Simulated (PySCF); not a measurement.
Dipole moment and polarisability of `C#C[C@H](F)Cl`

Species: C₃H₂ClF.
Cartesian coordinates in Å at the PBE0-D3(BJ)/def2-SVP level; atoms count from 1:
```
atom  x, y, z in Å
C1     1.4603    0.0301    0.9812
C2     0.4799    0.0193    0.2742
C3    -0.6759   -0.0130   -0.6102
F4    -0.8871    1.1913   -1.1845
Cl5   -2.1386   -0.5000    0.2963
H6     2.3257    0.0420    1.6191
H7    -0.5457   -0.7645   -1.4044
```

Level: B3LYP/def2-SVPD (PySCF), static field, nuclei fixed, core orbitals frozen in the response. The polarisability tensor in these axes (au):

```
x   65.86  3.50  7.63
y    3.50 40.28 -1.70
z    7.63 -1.70 46.94
```

**Question.** What are the eigenvalues, a third of the trace, and Δα (Δα² = ½Σ(αi − αj)² over the three pairs)?

**Answer.** Principal values 38.66, 45.60 and 68.82 au; mean 51.03 au = 7.56 Å³ = 8.41 × 10⁻⁴⁰ C²·m²/J; Δα = 27.35 au (54 % of the mean).

**Question.** What is the dipole moment, and where does it point?

**Answer.** (1.82, -1.00, 0.16) D, 2.08 D in size, pointing from the negative to the positive side. Measured along this direction, the outermost atoms are Cl5 at the negative end and H6 at the positive end.

**Question.** Find the Langevin capture rate constant for H3+ (3.023 u) meeting this molecule (91.983 u), k = 2.342 × 10⁻⁹ cm³/s × √(α in Å³ / reduced mass in u).

**Answer.** The reduced mass is 2.93 u, so k = 3.76 × 10⁻⁹ cm³/s. The formula leaves out the permanent dipole, which adds to the capture rate.

**Question.** What would n − 1 = 2πNα be for an ideal gas of these molecules at 400 K and 1 atm, electronic part alone?

**Answer.** N = p/kT = 1.8347 × 10¹⁹ cm⁻³, so n − 1 = 2π × N × 7.56 × 10⁻²⁴ cm³ = 872 × 10⁻⁶ at long wavelengths.

**Question.** In a dilute gas of rigid molecules at 273 K, how does the orientational term μ²/3kT compare with the electronic polarisability?

**Answer.** In Gaussian units μ²/3kT = 38.40 Å³ against 7.56 Å³, a ratio of 5.08; the Debye molar polarisation (4π/3)N_A(α + μ²/3kT) is 115.9 cm³/mol, leaving out the vibrational part.

**Question.** Estimate the molar refractivity from the static electronic polarisability.

**Answer.** Lorentz–Lorenz: R = (4π/3)N_A α = 2.5225 cm³/(mol·Å³) × 7.56 Å³ = 19.1 cm³/mol, in the limit of long wavelengths.

**Question.** Give the eigenvalues of the traceless quadrupole moment Θ = ½Σq(3rr − r²1), origin at the centre of nuclear charge.

**Answer.** -6.45, -0.69, 7.13 D·Å. The values depend on the origin, since the dipole doesn't vanish. The electronic extent ⟨r²⟩ about the same centre is 524 bohr², a root-mean-square distance of 1.79 Å for the 46 electrons.

Geometry: PBE0-D3(BJ)/def2-SVP; no solvent, vibrations or thermal averaging.

The run behind these numbers computed excited states and ΔSCF ions as well. Hardware: one thread of an Arm Neoverse V2 (shared host). Cost: 56 s wall.
